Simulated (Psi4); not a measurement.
**C2H4F− (SMILES C[CH-]F): a first try and a second**

Wanted: a single-point energy of C2H4F−, MP2.5/6-311+G** (density fitting for correlation).

The calculation is run with Psi4 1.11.

## 1. Starting point

C2H4F−: 7 atoms, total charge -1, spin state singlet. SMILES: `C[CH-]F`. The coordinates come from a GFN2-xTB relaxation.

Bond lengths: C1–C2 1.534 Å, C2–F3 1.512 Å, C1–H4 1.112 Å, C1–H5 1.097 Å, C1–H6 1.097 Å, C2–H7 1.137 Å. Angles: C1–C2–F3 104.2°, C1–C2–H7 105.5°, F3–C2–H7 100.0°, C2–C1–H4 116.8°, C2–C1–H5 108.1°, C2–C1–H6 110.3°, H4–C1–H5 107.2°, H4–C1–H6 106.6°, H5–C1–H6 107.5°.

## 2. Try one

File calc.py:

```python
import psi4

psi4.set_memory(1600000000)
psi4.set_num_threads(1)
psi4.core.set_output_file('c2h4f.out', False)

m = psi4.geometry("""
-1 1
C     -0.493040     0.360290    -0.091850
C      0.969020    -0.047280     0.128740
F      0.898020    -1.118910     1.193240
H     -1.211500    -0.457090    -0.321760
H     -0.527430     1.067250    -0.930470
H     -0.880610     0.878910     0.794150
H      1.245550    -0.683170    -0.772050
no_reorient
no_com
""")

psi4.set_options(dict(basis='6-311+G**', scf_type='direct', freeze_core=True, mp_type='df', scf_algo='pk'))

energy_value = psi4.energy("mp2.5")
print('E =', round(energy_value, 9))
```

On the command line:

```console
$ python calc.py
```

c2h4f.out:

```text
Error: option SCF_ALGO is not contained in the list of available options.

Did you mean?
```

Standard output:

```text
Error: option SCF_ALGO is not contained in the list of available options.

Did you mean?

Traceback (most recent call last):
  File "calc.py", line 20, in <module>
    psi4.set_options(dict(basis='6-311+G**', scf_type='direct', freeze_core=True, mp_type='df', scf_algo='pk'))
```

Wall time 0.5 s (1 thread of AMD EPYC 9R45 (Zen 5), shared host); peak memory 0.14 GiB.

## 3. What went wrong

The input was rejected.

The log says `Error: option SCF_ALGO is not contained in the list of available options.`. The cause is that the input text is malformed or holds a word that the program doesn't know. 

## 4. Second attempt

File run.py:

```python
import psi4

psi4.set_memory('1600 MB')
psi4.set_num_threads(1)
psi4.core.set_output_file('psi4.out', False)

m = psi4.geometry("""
-1 1
C     -0.493040     0.360290    -0.091850
C      0.969020    -0.047280     0.128740
F      0.898020    -1.118910     1.193240
H     -1.211500    -0.457090    -0.321760
H     -0.527430     1.067250    -0.930470
H     -0.880610     0.878910     0.794150
H      1.245550    -0.683170    -0.772050
no_reorient
no_com
""")

psi4.set_options({
    'basis': '6-311+G**',
    'scf_type': 'direct',
    'freeze_core': True,
    'mp_type': 'df',
})

E = psi4.energy("mp2.5")
print('E =', round(E, 9))
```

On the command line:

```console
$ python run.py
```

psi4.out:

```text
[...]
  Running in c1 symmetry.
[...]
  Nuclear repulsion =   69.247302818549116
[...]
  Multiplicity = 1
[...]
  Nalpha       = 13
  Nbeta        = 13
[...]
    Number of basis functions: 90
[...]
   @DF-RHF iter   1:  -177.30420016649899   -8.56460e-01   5.53104e-03 DIIS/ADIIS
[...]
   @RHF iter  18:  -177.45130429652627   -2.75691e-12   5.87958e-09 DIIS
[...]
    Orbital Energies [Eh]
    ---------------------
    Doubly Occupied:
       1A    -26.001993     2A    -11.021242     3A    -11.014491
       4A     -1.285886     5A     -0.779593     6A     -0.572597
       7A     -0.411331     8A     -0.389468     9A     -0.373001
      10A     -0.343711    11A     -0.315808    12A     -0.242157
      13A     -0.059564
[...]
  @RHF Final Energy:  -177.45130429652627
   => Energetics <=
    Nuclear Repulsion Energy =             69.2473028185491160
    One-Electron Energy =                -387.7755285155147931
    Two-Electron Energy =                 141.0769214004394314
    Total Energy =                       -177.4513042965262741
[...]
 Multipole Moments:
 ------------------------------------------------------------------------------------
     Multipole            Electronic (a.u.)      Nuclear  (a.u.)        Total (a.u.)
 ------------------------------------------------------------------------------------
 L = 1.  Multiply by 2.5417464519 to convert [e a0] to [Debye]
 Dipole X            :        -20.0761158           18.0734729           -2.0026429
 Dipole Y            :         14.2727380          -13.9579518            0.3147862
 Dipole Z            :        -19.5697660           18.3877344           -1.1820316
 Magnitude           :                                                    2.3466716
[...]
	DF-MP2 Total Energy (a.u.)         :  -177.97624942414609
[...]
	DF-MP3 Total Energy (a.u.)         :  -177.99352876658111
[...]
```

The script printed:

```text
E = -177.984889095
```

Wall time 3.6 s (1 thread of AMD EPYC 9R45 (Zen 5), shared host); peak memory 0.27 GiB.

## 5. Outcome

Level: MP2.5/6-311+G** (density fitting for correlation).

| quantity | value |
| --- | --- |
| total energy | -177.98489 Eh |
| HOMO energy (Hartree–Fock orbitals) | -1.62 eV |
| LUMO energy (Hartree–Fock orbitals) | 5.70 eV |
| HOMO–LUMO gap (to an unbound level, set by the basis) | 7.32 eV |
| correlation energy (3 core orbitals frozen) | -533.6 mEh |
